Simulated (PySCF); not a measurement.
Choosing a molecule for a target property.

Each SMILES stands for a single optimised conformer of the isolated species, non-relativistic unless stated; the electronic structure was computed with PySCF and density fitting.

The conformers computed, where there is a choice (atom-mapped SMILES and torsion angles):
- `[CH3:1][N:2]([CH3:3])[p:4]1[cH:5][cH:6][cH:7][c:8]1[F:9]`: C1–N2–P4–C5 108°
- `[CH3:1][S:2][Si:3]([CH3:4])([S:5][CH3:6])[S:7][CH3:8]`: C1–S2–Si3–C4 167°, S2–Si3–S5–C6 -49°, S2–Si3–S7–C8 -172°
- `[CH3:1][O:2][C:3](=[O:4])[C:5]([CH3:6])([CH3:7])[CH3:8]`: C1–O2–C3–O4 0°, O2–C3–C5–C6 60°
- `[CH2:1]=[CH:2][CH2:3][N:4]([SiH3:5])[C:6]1=[CH:7][C@H:8]1[C:9]#[N:10]`: C1–C2–C3–N4 -2°, C2–C3–N4–Si5 -91°, C3–N4–C6–C7 7°
- `[CH3:1][O:2][C:3](=[O:4])[O:5][CH3:6]`: C1–O2–C3–O4 0°, O2–C3–O5–C6 180°
- `[H]/[N:1]=[CH:2]\[c:3]1[cH:4][cH:5][cH:6][c:7]([NH:8][SiH3:9])[cH:10]1`: N1–C2–C3–C4 -179°, C6–C7–N8–Si9 180°

Question: Wanted: HOMO–LUMO gap above 8 eV (PBE0/pcSseg-1) and smallest rotational constant above 1.6 GHz (GFN2-xTB), at GFN2-xTB geometries. Which candidate meets both?
A. `ClC12CC(C1)C2`
B. `C/C=C(/F)[SiH3]`
C. `COC(=O)C(C)(C)C`
D. `CN(C)p1cccc1F`
E. `CS[Si](C)(SC)SC`
F. `F/C=C/F`
G. `CC1=C(F)C2=CC=CC=C2P1`

Answer: A. Computed values:
| species | HOMO–LUMO gap | smallest rotational constant |
| --- | --- | --- |
| CN(C)p1cccc1F | 4.92 eV | 0.970 GHz |
| CC1=C(F)C2=CC=CC=C2P1 | 5.32 eV | 0.567 GHz |
| CS[Si](C)(SC)SC | 6.81 eV | 0.666 GHz |
| C/C=C(/F)[SiH3] | 7.04 eV | 1.927 GHz |
| F/C=C/F | 7.93 eV | 3.779 GHz |
| COC(=O)C(C)(C)C | 8.24 eV | 1.338 GHz |
| ClC12CC(C1)C2 | 9.63 eV | 2.185 GHz |

Question: Wanted: HOMO energy below -8 eV (PBE0/pcSseg-1) and dipole moment below 1 D (PBE0/pcSseg-1), at GFN2-xTB geometries. Which candidate meets both?
A. `C(OC)(=O)OC`
B. `CS[Si](C)(SC)SC`
C. `[C@H]1(C#N)C(=C1)N(CC=C)[SiH3]`
D. `F/C=C/F`
E. `[H]/N=C\c1cccc(N[SiH3])c1`
F. `C/C=C(/F)[SiH3]`

Answer: A. Computed values:
```
                       species  HOMO energy  dipole moment
                   C(OC)(=O)OC     -8.42 eV         0.27 D
                       F/C=C/F     -7.57 eV         0.00 D
               C/C=C(/F)[SiH3]     -7.19 eV         1.88 D
               CS[Si](C)(SC)SC     -6.78 eV         1.23 D
[C@H]1(C#N)C(=C1)N(CC=C)[SiH3]     -6.68 eV         5.47 D
     [H]/N=C\c1cccc(N[SiH3])c1     -6.35 eV         4.04 D
```

Cost: 10 timed runs behind this (PBE0/pcSseg-1 NMR shielding; inputs of 6 to 20 atoms) needed 2.6 s to 2.4 min of wall time each (median 44 s), on one thread of Arm Neoverse V1 or Intel Xeon at 2.5 GHz (where recorded). Some hosts were shared, so the times are rough.
